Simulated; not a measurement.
Rock-salt TiN was calculated with r²SCAN (PAW).

Settings: plane-wave cutoff 600 eV, 26×26×26 k mesh, Fermi–Dirac smearing of 0.07 eV (width chosen automatically), no spin polarisation, scalar-relativistic PAW data made under PBE.

Computed at the level's own relaxed cell.

Hill averages of the elastic tensor: K = 295.4 GPa, G = 202.8 GPa. Volume 9.478 Å³/atom, mean atomic mass 30.937 u.

### Question
Work out the density, the sound velocities of a polycrystal and the elastic Debye temperature, and Pugh's ratio at this level.

### Answer
ρ = 1.66054 × 30.937/9.478 = 5.420 g/cm³. v_l = √[(K + 4G/3)/ρ] = 10.217 km/s and v_t = √(G/ρ) = 6.117 km/s. The mean follows from 3/v_m³ = 1/v_l³ + 2/v_t³: v_m = 6.768 km/s. Θ_D = (ħ/k_B) v_m (6π²/V)^(1/3) = 76.38 K Å s/km × 6.768 × 1.8418 Å⁻¹ = 952 K, counting all atoms of the cell. K/G = 1.46, to be set beside Pugh's rough bound of 1.75 between brittle and ductile metals.
